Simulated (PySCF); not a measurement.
**SiHF (SMILES F[SiH]) at CCSDT(Q)/STO-6G**

What is the energy change on altering one bond length of SiHF at CCSDT(Q)/STO-6G? Input form: a Python script.

Program for the calculation: PySCF 2.14.0.

9 further runs of the same task are left out: 9 set aside as unsound or not needed.

## 1. The molecule

SiHF has 3 atoms, charge 0, and is taken as a singlet. As SMILES, `F[SiH]`. The shape is that of a PBE0-D4/def2-TZVP optimisation.

Bond lengths: F1–Si2 1.612 Å, Si2–H3 1.541 Å. Angles: F1–Si2–H3 96.3°.

## 2. A single-point energy at CCSDT(Q)/STO-6G

File run.py:

```python
from pyscf import gto, scf, cc

molecule = gto.M(
    atom=[
    ('F', (-1.090200, 0.024400, -0.602300)),
    ('Si', (0.186800, 0.629400, 0.173800)),
    ('H', (0.892400, -0.718600, 0.415300)),
],
    max_memory=1860,
    basis='sto-6g',
    verbose=3,
)

myscf = scf.RHF(molecule)
myscf.conv_tol = 1e-10
myscf.kernel()
if not myscf.converged:
    myscf = myscf.newton().run(myscf.mo_coeff, myscf.mo_occ)

mycc = cc.CCSDT(myscf, frozen=6)
mycc.kernel()
e_bracket, e_q = mycc.ccsdt_q()
energy = mycc.e_tot + e_q
print('E(%s) = %.9f' % ('CCSDT(Q)', energy))
```

Run with:

```sh
$ OMP_NUM_THREADS=1 python run.py
```

The log of the run:

```text
converged SCF energy = -387.380344892876
_make_eris_incore_RCCSDT

WARN: A large `blksize` is being used, which may cause large memory consumption
      for storing contraction intermediates. If memory is sufficient, consider using
      `pyscf.cc.rccsdt_highm.RCCSDT` instead.

WARN: A large `blksize_oovv` is being used, which may cause large memory consumption
      for storing contraction intermediates. If memory is sufficient, consider using
      `pyscf.cc.rccsdt_highm.RCCSDT` instead.

WARN: A large `blksize_oooo` is being used, which may cause large memory consumption
      for storing contraction intermediates. If memory is sufficient, consider using
      `pyscf.cc.rccsdt_highm.RCCSDT` instead.

RCCSDT converged
E(RCCSDT) = -387.4543406495714   E_corr = -0.07399575669513779
E_corr(same-spin) = -0.0100003170181238
E_corr(oppo-spin) = -0.063995439677014
_make_eris_incore_RCCSDT
E(CCSDT(Q)) = -387.454759029
```

Run time: 1.9 s. Hardware: 1 thread of Arm Neoverse N1, shared host; peak memory 0.1 GiB.

## 3. The distorted shape, same level

File input.py:

```python
from pyscf import gto, scf, cc

system = gto.Mole()
system.atom = '''
F     -2.726852     1.319741    -1.366359
Si    -0.313672     2.463026     0.100258
H      1.686392    -1.357957     0.784803
'''
system.max_memory = 1860
system.spin = 0
system.unit = 'bohr'
system.basis = 'sto-6g'
system.verbose = 3
system.build()

myscf = scf.RHF(system)
myscf.conv_tol = 1e-10
myscf.kernel()
if not myscf.converged:
    myscf = myscf.newton().run(myscf.mo_coeff, myscf.mo_occ)

mycc = cc.CCSDT(myscf, frozen=6)
mycc.kernel()
e_bracket, e_q = mycc.ccsdt_q()
etot = mycc.e_tot + e_q
print('E(%s) = %.9f' % ('CCSDT(Q)', etot))
```

Run with:

```sh
$ OMP_NUM_THREADS=1 python input.py
```

The log of the run:

```text
converged SCF energy = -387.243493989639
_make_eris_incore_RCCSDT

WARN: A large `blksize` is being used, which may cause large memory consumption
      for storing contraction intermediates. If memory is sufficient, consider using
      `pyscf.cc.rccsdt_highm.RCCSDT` instead.

WARN: A large `blksize_oovv` is being used, which may cause large memory consumption
      for storing contraction intermediates. If memory is sufficient, consider using
      `pyscf.cc.rccsdt_highm.RCCSDT` instead.

WARN: A large `blksize_oooo` is being used, which may cause large memory consumption
      for storing contraction intermediates. If memory is sufficient, consider using
      `pyscf.cc.rccsdt_highm.RCCSDT` instead.

RCCSDT converged
E(RCCSDT) = -387.3624202760886   E_corr = -0.1189262864497189
E_corr(same-spin) = -0.0118620662429875
E_corr(oppo-spin) = -0.107064220206731
_make_eris_incore_RCCSDT
E(CCSDT(Q)) = -387.363101111
```

Run time: 1.9 s. Hardware: 1 thread of Arm Neoverse N1, shared host; peak memory 0.1 GiB.

## 4. Results

At CCSDT(Q)/STO-6G, 6 core orbitals frozen:

| quantity | value |
| --- | --- |
| first shape: total energy | -387.45476 Eh |
| first shape: dipole moment (Hartree–Fock density) | 0.81 D |
| first shape: HOMO energy (Hartree–Fock orbitals) | -6.35 eV |
| first shape: LUMO energy (Hartree–Fock orbitals) | 6.29 eV |
| first shape: HOMO–LUMO gap (Hartree–Fock orbitals) | 12.64 eV |
| first shape: correlation energy (6 core orbitals frozen) | -74.4 mEh |
| first shape: T1 diagnostic | 0.023 |
| distorted shape: total energy | -387.36310 Eh |
| distorted shape: dipole moment (Hartree–Fock density) | 2.60 D |
| distorted shape: HOMO energy (Hartree–Fock orbitals) | -4.83 eV |
| distorted shape: LUMO energy (Hartree–Fock orbitals) | 5.52 eV |
| distorted shape: HOMO–LUMO gap (Hartree–Fock orbitals) | 10.35 eV |
| distorted shape: correlation energy (6 core orbitals frozen) | -119.6 mEh |
| distorted shape: T1 diagnostic | 0.031 |
| energy change with the Si2–H3 bond stretched from 1.541 to 2.311 Å | 2.494 eV |

With the Si2–H3 bond stretched from 1.541 to 2.311 Å the energy rises by 2.49 eV (241 kJ/mol). The first shape isn't relaxed at this level, so the change isn't measured from a minimum. The minimal basis adds a large error of its own. The T1 diagnostic (first shape) of 0.023 is above the customary mark for such species, so a single reference may not serve. The T1 diagnostic (distorted shape) of 0.031 is above the customary mark for such species, so a single reference may not serve. Mulliken charges (distorted shape) of the mean-field density run from -0.33 on F1 to +0.66 on Si2; they depend strongly on the basis.
